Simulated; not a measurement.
Stretching the C1–Si2 bond in CH6Si (SMILES C[SiH3]) (multiplicity 1 held, fragments rigid). Energies count from the point at 1.876 Å.
Geometry at that point (charge 0, multiplicity 1):
```xyz
8

C     -1.236    -0.116     0.019
Si     0.631     0.059    -0.010
H     -1.684     0.596     0.715
H     -1.528    -1.121     0.329
H     -1.660     0.068    -0.970
H      1.021     1.427    -0.432
H      1.233    -0.910    -0.957
H      1.200    -0.192     1.337
```

Signs of static correlation in cc-pV(D+d)Z, with CASSCF(2,2), from runs.

```json
[
 {"R (Å)": "1.501", "T1 of restricted CCSD": "0.009", "⟨S²⟩ of UHF": "0.000", "largest double amplitude of restricted CCSD": "0.027", "weight of the CASSCF reference in MRCISD": "0.902", "CASSCF natural occupations": "1.99 0.01"},
 {"R (Å)": "1.689", "T1 of restricted CCSD": "0.009", "⟨S²⟩ of UHF": "0.000", "largest double amplitude of restricted CCSD": "0.028", "weight of the CASSCF reference in MRCISD": "0.901", "CASSCF natural occupations": "1.99 0.01"},
 {"R (Å)": "1.876", "T1 of restricted CCSD": "0.009", "⟨S²⟩ of UHF": "0.000", "largest double amplitude of restricted CCSD": "0.028", "weight of the CASSCF reference in MRCISD": "0.900", "CASSCF natural occupations": "1.98 0.02"},
 {"R (Å)": "2.064", "T1 of restricted CCSD": "0.009", "⟨S²⟩ of UHF": "0.000", "largest double amplitude of restricted CCSD": "0.030", "weight of the CASSCF reference in MRCISD": "0.899", "CASSCF natural occupations": "1.97 0.03"},
 {"R (Å)": "2.251", "T1 of restricted CCSD": "0.009", "⟨S²⟩ of UHF": "0.000", "largest double amplitude of restricted CCSD": "0.054", "weight of the CASSCF reference in MRCISD": "0.899", "CASSCF natural occupations": "1.96 0.04"},
 {"R (Å)": "2.533", "T1 of restricted CCSD": "0.011", "⟨S²⟩ of UHF": "0.000", "largest double amplitude of restricted CCSD": "0.115", "weight of the CASSCF reference in MRCISD": "0.898", "CASSCF natural occupations": "1.92 0.08"},
 {"R (Å)": "2.814", "T1 of restricted CCSD": "0.013", "⟨S²⟩ of UHF": "0.497", "largest double amplitude of restricted CCSD": "0.184", "weight of the CASSCF reference in MRCISD": "0.898", "CASSCF natural occupations": "1.85 0.15"},
 {"R (Å)": "3.283", "T1 of restricted CCSD": "[?]", "⟨S²⟩ of UHF": "0.858", "largest double amplitude of restricted CCSD": "0.318", "weight of the CASSCF reference in MRCISD": "0.898", "CASSCF natural occupations": "1.65 0.35"},
 {"R (Å)": "3.752", "T1 of restricted CCSD": "0.023", "⟨S²⟩ of UHF": "0.965", "largest double amplitude of restricted CCSD": "[?]", "weight of the CASSCF reference in MRCISD": "0.899", "CASSCF natural occupations": "1.42 0.58"},
 {"R (Å)": "4.315", "T1 of restricted CCSD": "0.027", "⟨S²⟩ of UHF": "1.001", "largest double amplitude of restricted CCSD": "0.618", "weight of the CASSCF reference in MRCISD": "0.899", "CASSCF natural occupations": "1.22 0.78"},
 {"R (Å)": "5.066", "T1 of restricted CCSD": "0.028", "⟨S²⟩ of UHF": "1.010", "largest double amplitude of restricted CCSD": "0.746", "weight of the CASSCF reference in MRCISD": "0.899", "CASSCF natural occupations": "1.08 0.92"},
 {"R (Å)": "6.004", "T1 of restricted CCSD": "0.028", "⟨S²⟩ of UHF": "1.011", "largest double amplitude of restricted CCSD": "0.814", "weight of the CASSCF reference in MRCISD": "0.899", "CASSCF natural occupations": "1.02 0.98"}
]
```

Task: Some entries are withheld; supply them.

Result: 
- 3.283, T1 of restricted CCSD: 0.018
- 3.752, largest double amplitude of restricted CCSD: 0.464

Doubts at one or more of the structures used: a restricted determinant that unrestricted orbitals would lower (R-CCSD(T)/cc-pV(D+d)Z); other coupled-cluster roots lie near (R-CCSD(T)/cc-pV(D+d)Z); a spin-contaminated determinant (U-CCSD(T)/cc-pV(D+d)Z); T1 above 0.05 (U-CCSD(T)/cc-pV(D+d)Z); the program's own flag: other amplitudes (U-CCSD(T)/cc-pV(D+d)Z).
